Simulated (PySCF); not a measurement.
Gas-phase reaction: 3 t-C2H2Cl2 = 2 CHCl2 + CCl2 + C3H4 (propyne)

Computed with PySCF and rigid-rotor harmonic-oscillator thermochemistry at 1 bar. † marks an energy on the PBE0/def2-TZVP geometry and frequencies; other levels use their own. CCSD(T) freezes the core. Open shells (unrestricted): CHCl2 (multiplicity 2); the rest are closed-shell singlets. CHCl2: computed as isolated molecules; such fragments, hydroxides, amides, oligomers or adducts are transient or little studied in the gas. CCSD(T) isn't extrapolated to the basis-set limit. Warning, large T1 diagnostic: CCl2 (CCSD(T)/def2-SVP†).

PBE/def2-SVP gives ΔH°(298 K) = 589 kJ.

Problem. What do ωB97X-V/def2-TZVP†, CCSD(T)/def2-SVP†, PBE0/def2-TZVP give?

Solution. ωB97X-V/def2-TZVP†: 580 kJ; CCSD(T)/def2-SVP†: 599 kJ; PBE0/def2-TZVP: 574 kJ. For scale, ΔH°(298 K) is 589 kJ at this level, 581 kJ at ωB97M-V/def2-TZVP†, and runs from 467 to 641 kJ over the 20 levels computed († marks an energy on the PBE0/def2-TZVP geometry).
